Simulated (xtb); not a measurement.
xtb input (GFN1-xTB):

```bash
xtb mol.xyz --gfn 1 --sp --chrg 0 --uhf 1
```
mol.xyz:
```
9

C      1.13228689    -0.40255019     0.03573367
C     -0.06084393     0.55816703     0.03963237
N     -1.34580162    -0.08769799     0.01271910
H      2.07177877     0.15098225     0.08586566
H      1.08765095    -1.07374850     0.89469680
H      1.14287038    -1.00959134    -0.87255254
H      0.00724559     1.20999155    -0.84834175
H     -0.01826377     1.21828069     0.90999372
H     -1.29932838    -0.81572973    -0.71089176
```

End of the output:

```
         :::::::::::::::::::::::::::::::::::::::::::::::::::::
         ::                     SUMMARY                     ::
         :::::::::::::::::::::::::::::::::::::::::::::::::::::
         :: total energy             -10.580389011466 Eh    ::
         :: gradient norm              0.022561848263 Eh/a0 ::
         :: HOMO-LUMO gap              6.754579892152 eV    ::
         ::.................................................::
         :: SCC energy               -10.698220468711 Eh    ::
         :: -> electrostatic           0.015953556905 Eh    ::
         :: repulsion energy           0.119772462922 Eh    ::
         :: dispersion energy         -0.001941005678 Eh    ::
         :: halogen bond corr.         0.000000000000 Eh    ::
         :: add. restraining           0.000000000000 Eh    ::
         :: total charge               0.000000000000 e     ::
         :::::::::::::::::::::::::::::::::::::::::::::::::::::

           -------------------------------------------------
          |                Property Printout                |
           -------------------------------------------------

    * Orbital Energies and Occupations

         #    Occupation            Energy/Eh            Energy/eV
      -------------------------------------------------------------
         1        2.0000           -0.7349594             -19.9993
         2        2.0000           -0.6507882             -17.7088
         3        2.0000           -0.6154517             -16.7473
         4        2.0000           -0.5635215             -15.3342
         5        2.0000           -0.5397552             -14.6875
         6        2.0000           -0.5300544             -14.4235
         7        2.0000           -0.5025468             -13.6750
         8        2.0000           -0.4913697             -13.3709
         9        2.0000           -0.4351802             -11.8419
        10        1.0000           -0.3818634             -10.3910 (HOMO)
        11                         -0.1336372              -3.6365 (LUMO)
        12                         -0.1165171              -3.1706
        13                         -0.0971105              -2.6425
        14                         -0.0736056              -2.0029
        15                         -0.0551100              -1.4996
        16                         -0.0522612              -1.4221
        17                          0.0849822               2.3125
Note: The following floating-point exceptions are signalling: IEEE_DENORMAL
normal termination of xtb
        18                          0.1236995               3.3660
        19                          0.1991743               5.4198
        20                          0.2641608               7.1882
        21                          0.3027137               8.2373
       ...                                ...                  ...
        24                          0.4448468              12.1049
      -------------------------------------------------------------
                  HL-Gap            0.2482262 Eh            6.7546 eV
             Fermi-level           -0.3331367 Eh           -9.0651 eV

  Mulliken/CM5 charges         n(s)   n(p)   n(d)
     1C    -0.09272 -0.23911   1.014  3.079  0.000
     2C     0.10420  0.05435   1.005  2.891  0.000
     3N    -0.38204 -0.65274   1.617  3.765  0.000
     4H     0.03251  0.08386   0.967  0.000  0.000
     5H     0.04025  0.09356   0.960  0.000  0.000
     6H     0.03092  0.08384   0.969  0.000  0.000
     7H     0.04927  0.11244   0.951  0.000  0.000
     8H     0.02607  0.09018   0.974  0.000  0.000
     9H     0.19155  0.37361   0.808  0.000  0.000

Wiberg/Mayer (AO) data.
largest (>0.10) Wiberg bond orders for each atom

 ---------------------------------------------------------------------------
     #   Z sym  total        # sym  WBO       # sym  WBO       # sym  WBO
 ---------------------------------------------------------------------------
     1   6 C    3.995 --     6 H    0.987     4 H    0.986     5 H    0.986
                             2 C    0.983
     2   6 C    3.980 --     3 N    1.100     1 C    0.983     8 H    0.975
                             7 H    0.920
     3   7 N    2.223 --     2 C    1.100     9 H    0.971
     4   1 H    1.005 --     1 C    0.986
     5   1 H    1.005 --     1 C    0.986
     6   1 H    1.005 --     1 C    0.987
     7   1 H    1.004 --     2 C    0.920
     8   1 H    1.019 --     2 C    0.975
     9   1 H    0.982 --     3 N    0.971
 ---------------------------------------------------------------------------

Topologies differ in total number of bonds
Writing topology from bond orders to xtbtopo.mol

 dipole moment from electron density (au)
     X       Y       Z
   0.8947  -0.1486  -0.5846  total (Debye):    2.743

           -------------------------------------------------
          | TOTAL ENERGY              -10.580389011466 Eh   |
          | GRADIENT NORM               0.022561848263 Eh/α |
          | HOMO-LUMO GAP               6.754579892152 eV   |
           -------------------------------------------------

------------------------------------------------------------------------
------------------------------------------------------------------------
 total:
 SCF:
```
